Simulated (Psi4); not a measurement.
# CH (SMILES [CH]) at UCC3/def2-TZVPPD

What is the vertical doublet–quartet gap of CH at UCC3/def2-TZVPPD? 

The calculation is run with Psi4 1.11.

8 further runs of the same task are left out: 7 that didn't finish, 1 set aside as unsound or not needed.

## Step 1: Starting point

CH: 2 atoms, total charge 0, spin state doublet. SMILES: `[CH]`. The shape is that of a PBE0-D4/def2-TZVP optimisation.

Bond lengths: C1–H2 1.122 Å.

## Step 2: The energy at UCC3/def2-TZVPPD

Contents of job.dat:

```
memory 2200 MB

molecule {
  0 2
  C      0.000000     0.000000    -0.004060
  H      0.000000     0.000000     1.118400
  units angstrom
  symmetry c1
}

set basis def2-TZVPPD
set reference uhf
set puream true
set e_convergence 1e-09
set d_convergence 1e-08
set scf_type pk
set num_frozen_docc 1
set maxiter 100

energy_value, wavefunction = energy('cc3', return_wfn=True)
print_variables()
```

Command:

```console
$ psi4 -n 1 job.dat job.out
```

job.out:

```text
[...]
  Running in c1 symmetry.
[...]
  Nuclear repulsion =    2.828664953780090
[...]
  Multiplicity = 2
[...]
  Nalpha       = 4
  Nbeta        = 3
[...]
    Number of basis functions: 54
[...]
   @UHF iter   1:   -38.26950420346610   -8.00296e-01   2.27241e-03 ADIIS/DIIS
[...]
   @UHF iter  11:   -38.28268516129140   -1.78844e-11   9.06556e-09 DIIS
[...]
   @S^2 Observed:                7.596197160E-01
[...]
    Orbital Energies [Eh]
    ---------------------
    Alpha Occupied:
       1A    -11.326698     2A     -0.878672     3A     -0.472773
       4A     -0.425439
    Alpha Virtual:
       5A      0.031435     6A      0.079463     7A      0.168564
       8A      0.241389     9A      0.257375    10A      0.267077
      11A      0.281538    12A      0.281680    13A      0.302719
      14A      0.320757    15A      0.358049    16A      0.457658
      17A      0.479447    18A      0.492877    19A      0.518893
      20A      0.823125    21A      0.915700    22A      0.930305
      23A      1.005837    24A      1.006761    25A      1.141986
[...]
  @UHF Final Energy:   -38.28268516129140
   => Energetics <=
    Nuclear Repulsion Energy =              2.8286649537800899
    One-Electron Energy =                 -56.5968634252092500
    Two-Electron Energy =                  15.4855133101377582
    Total Energy =                        -38.2826851612913970
  UHF NO Occupations:
  HONO-2 :    2  A 1.9994764
  HONO-1 :    3  A 1.9957057
[...]
 Multipole Moments:
 ------------------------------------------------------------------------------------
     Multipole            Electronic (a.u.)      Nuclear  (a.u.)        Total (a.u.)
 ------------------------------------------------------------------------------------
 L = 1.  Multiply by 2.5417464519 to convert [e a0] to [Debye]
 Dipole X            :          0.0000000            0.0000000            0.0000000
 Dipole Y            :         -0.0000000            0.0000000           -0.0000000
 Dipole Z            :         -0.3492692            0.9707437            0.6214745
 Magnitude           :                                                    0.6214745
[...]
      * MP2 total energy                      =  -38.383550767722305
[...]
```

It took 67 s on 1 thread of Intel Xeon at 2.50GHz (Skylake/Cascade Lake), shared host; peak memory 0.29 GiB.

## Step 3: The quartet at the same level

Contents of run.py:

```python
import psi4

psi4.set_memory(2200000000)
psi4.set_num_threads(1)
psi4.core.set_output_file('ch.out', False)

m = psi4.geometry("""
0 4
C      0.000000     0.000000    -0.004060
H      0.000000     0.000000     1.118400
units angstrom
symmetry c1
no_reorient
no_com
""")

psi4.set_options({
    'reference': 'uhf',
    'puream': True,
    'e_convergence': 1e-09,
    'd_convergence': 1e-08,
    'scf_type': 'pk',
    'num_frozen_docc': 1,
    'maxiter': 100,
})

energy_value, wavefunction = psi4.energy('cc3/def2-TZVPPD', return_wfn=True)
print(f'cc3/def2-TZVPPD energy: {energy_value:.10f} Eh')
```

Command:

```console
$ python run.py
```

ch.out:

```text
[...]
  Running in c1 symmetry.
[...]
  Nuclear repulsion =    2.828664953780090
[...]
  Multiplicity = 4
[...]
  Nalpha       = 5
  Nbeta        = 2
[...]
    Number of basis functions: 54
[...]
   @UHF iter   1:   -38.26907814764294   -7.99870e-01   2.31792e-03 DIIS/ADIIS
[...]
   @UHF iter  11:   -38.28879840655358   -1.73586e-11   8.77645e-09 DIIS
[...]
   @S^2 Observed:                3.754255342E+00
[...]
    Orbital Energies [Eh]
    ---------------------
    Alpha Occupied:
       1A    -11.302095     2A     -0.938565     3A     -0.562947
       4A     -0.435764     5A     -0.435764
    Alpha Virtual:
       6A      0.078554     7A      0.163125     8A      0.244054
       9A      0.244054    10A      0.246071    11A      0.280888
      12A      0.280888    13A      0.285943    14A      0.285943
      15A      0.349763    16A      0.458163    17A      0.458163
      18A      0.461867    19A      0.523414    20A      0.815314
      21A      0.903358    22A      0.903358    23A      0.985624
      24A      0.985624    25A      1.103198    26A      1.265937
[...]
  @UHF Final Energy:   -38.28879840655358
   => Energetics <=
    Nuclear Repulsion Energy =              2.8286649537800899
    One-Electron Energy =                 -56.6547319061306638
    Two-Electron Energy =                  15.5372685457969908
    Total Energy =                        -38.2887984065535818
  UHF NO Occupations:
  HONO-2 :    3  A 1.0000000
  HONO-1 :    4  A 1.0000000
[...]
 Multipole Moments:
 ------------------------------------------------------------------------------------
     Multipole            Electronic (a.u.)      Nuclear  (a.u.)        Total (a.u.)
 ------------------------------------------------------------------------------------
 L = 1.  Multiply by 2.5417464519 to convert [e a0] to [Debye]
 Dipole X            :          0.0000000            0.0000000            0.0000000
 Dipole Y            :         -0.0000000            0.0000000           -0.0000000
 Dipole Z            :         -1.8374110            2.0674360            0.2300250
 Magnitude           :                                                    0.2300250
[...]
      * MP2 total energy                      =  -38.367296827233588
[...]
```

The script printed:

```text
cc3/def2-TZVPPD energy: -38.3858722933 Eh
```

Wall time 73 s (1 thread of Intel Xeon at 2.50GHz (Skylake/Cascade Lake), shared host); peak memory 0.3 GiB.

## Step 4: What came out

At UCC3/def2-TZVPPD, 1 core orbital frozen:

```
                                                           quantity         value
                         doublet: ground-state or mean-field energy  -38.41168 Eh
doublet: HOMO energy (Hartree–Fock orbitals) (highest over α and β)     -11.58 eV
 doublet: LUMO energy (Hartree–Fock orbitals) (lowest over α and β)       0.86 eV
                doublet: correlation energy (1 core orbital frozen)    -129.0 mEh
                         doublet: ⟨S²⟩ of the reference determinant         0.760
                                             doublet: T1 diagnostic         0.017
                         quartet: ground-state or mean-field energy  -38.38587 Eh
quartet: HOMO energy (Hartree–Fock orbitals) (highest over α and β)     -11.86 eV
 quartet: LUMO energy (Hartree–Fock orbitals) (lowest over α and β)       0.93 eV
                quartet: correlation energy (1 core orbital frozen)     -97.1 mEh
                         quartet: ⟨S²⟩ of the reference determinant         3.754
                                             quartet: T1 diagnostic         0.032
                   vertical energy of the quartet above the doublet      0.702 eV
```

What this shows: At this shape the quartet lies 0.70 eV (16.2 kcal/mol) above the doublet.
